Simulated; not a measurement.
Reaction (isomerisation): `C=C=C(C)N` → `CCC1=NC1`

Isolated molecules relaxed with PBE0-D4/def2-TZVP; ΔE leaves out vibrations. CCSD(T)/CBS adds triple-zeta CCSD(T) − MP2 to the extrapolated MP2 energy (def2 sets, frozen cores). Functionals use def2-TZVPP. HSE06 is defined as in plane-wave codes. Each species was taken in one conformer, which may not be the lowest.

Task: Is it downhill or uphill in electronic energy at CCSD(T)/CBS, and by how much? (An estimate is asked.)

Result: Computed: Uphill: ΔE = +22.8 kJ/mol.

Task: What do these levels give: r2SCANh-D4, CAM-B3LYP-D4, revPBE, HSE06, LC-ωPBE, CCSD/def2-SVP? (Estimate.)

Result: the program gave: r2SCANh-D4 26.7, CAM-B3LYP-D4 31.3, revPBE 22.8, HSE06 22.3, LC-ωPBE 3.9, CCSD/def2-SVP 5.2 kJ/mol.

Largest T1 diagnostic among the species: 0.012.

In def2-TZVPP, CCSD(T) changes the Hartree–Fock value by −8.6 kJ/mol (the triples alone add −0.3 kJ/mol) and MP2 changes it by −17.6 kJ/mol. From r2SCAN to r2SCAN0 (25 % exact exchange), in def2-TZVPP and without D4, ΔE moves by −4.6 kJ/mol. Leaving LDA and LC-ωPBE aside and taking each functional with its dispersion term where it has one, the values, not all of them listed here, spread over 32.9 kJ/mol, from ωB97X-V to BLYP-D4. LDA lies +10.5 kJ/mol from PBE without D4.

Wall times of runs on species here (12 atoms): BLYP-D4/def2-TZVPP single point (2 runs), 1.2 to 1.6 s each; PBE0-D4/def2-TZVP vibrational analysis (2 runs), 93 s to 2.1 min each. They ran on 4 threads of Intel Xeon 6975P-C or Intel Xeon Platinum 8581C. The hosts were shared, so the times are rough. The program was a development build.
